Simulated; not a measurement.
Input (B3LYP/def2-TZVPD):

Input:
```yaml
crystal:
  periodic: [false, false, false]
  atoms:
    - {symbol: O, position_ang: [-0.00000000, -0.00000000, -1.68048500]}
    - {symbol: C, position_ang: [-0.00000000, -0.00000000, -0.52503293]}
    - {symbol: S, position_ang: [0.00000000, 0.00000000, 1.03712985]}
basis:
  gaussian:
    orbitals: def2-TZVPD
hamiltonian:
  xc: {name: B3LYP}
magnetization: {spin_polarized: true, initial_magnetization: 2}
```

End of the output:

```
Functional definition: B3LYP
integrals: 0.03 GiB planned
654 factors; their error is unknown
mean field: 0.45 GiB planned
mean field evaluation 1: about -13910.6971 eV, gradient 3.7e1 eV
mean field evaluation 2: about -13856.2683 eV, gradient 1.0e2 eV
mean field evaluation 4: about -13915.8712 eV, gradient 1.4e1 eV
mean field evaluation 8: about -13916.5360 eV, gradient 6.3e-2 eV
mean field evaluation 16: about -13916.5686 eV, gradient 1.1e-2 eV
mean field evaluation 32: about -13916.5686 eV, gradient 1.3e-4 eV
mean field -13916.98066428 eV, -511.4396061440 hartree, gradient 7.5e-6 eV, S^2 2.007436; 4 other end points of the search recorded, 0 dependent functions left out
reference -13916.98090864 eV, -511.4396151241 hartree; 16, 14 occupied and 107, 109 virtual orbitals, 654 factors
Total energy: -13916.98090864 eV, -511.4396151241 hartree
```
